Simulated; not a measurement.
Pulling on the O1–H2 bond and 1 like it together in H2O (SMILES O) (multiplicity 1 held, fragments rigid). Energies count from the point at 0.963 Å.
Geometry at that point (charge 0, multiplicity 1):
```xyz
3

O     -0.00055     0.11689     0.00000
H     -0.76281    -0.47114     0.00000
H      0.76721    -0.46394     0.00000
```

R- and RO- levels are restricted; in cc, def2 and unpolarised 6-31G sets they are followed outwards from rest. Unrestricted levels (U-) break spin symmetry where that is lower. Full CI gives the lowest state of the spin. Curves can end on different states.

Cores are frozen in the correlated methods.

Codes used: the program. Values without a source in brackets are computed.

The comparison value is 7.743 eV (FCI/6-31G). Full CI is exact for the correlated electrons in its own basis alone.

Q: Order these levels by the size of their error in the energy at R = 3.081 Å, against full CI in the same basis, smallest first: R-HF/6-31G, U-SCS-MP2/6-31G, R-SCS-MP2/6-31G, U-HF/6-31G, R-MP2/6-31G. Give each level's value less the comparison value.

A: U-SCS-MP2/6-31G (0.075 eV), R-MP2/6-31G (-0.241 eV), R-SCS-MP2/6-31G (-0.962 eV), U-HF/6-31G (-2.107 eV), R-HF/6-31G (10.763 eV)

Doubts at one or more of the structures used: a restricted determinant that unrestricted orbitals would lower (R-HF/6-31G, R-SCS-MP2/6-31G, R-MP2/6-31G); a spin-contaminated determinant (U-SCS-MP2/6-31G, U-HF/6-31G).
